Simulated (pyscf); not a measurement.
Structures and frequencies: ωB97X-D3(BJ)/def2-SVP in PySCF.

Estimate the classical barrier height and the reaction energy of HO–Ge•(Cl)–Cl + hydrogen (H₂) → Cl–Ge:–Cl [singlet] + H atom (H•) + water (H₂O) at ωB97M-D3(BJ)/def2-TZVP. The step runs on the doublet surface, breaks Ge–O, H–H and forms H–O; take the separated reactants as zero.

ΔE‡ = 1.80 eV, ΔE = +1.81 eV. Zero-point energy shifts the barrier by -0.01 eV. It is a concerted fragmentation, with an imaginary mode of 2133i cm⁻¹. On the product side the descent ends in a bound adduct (not fully relaxed), 0.70 eV under the separated species and 0.66 eV under the saddle at ωB97X-D3(BJ)/def2-TZVP. At ωB97M-D3(BJ) the saddle lies under the separated products, which points to a path from their complex (located at ωB97X-D3(BJ) alone), and parting the products costs more than the saddle. At ωB97X-D3(BJ)/def2-TZVP the barrier from the zero used here is 1.89 eV. One saddle was located; it need not be the lowest between these sides. Elements up to Kr have no core potential and no relativistic terms here.
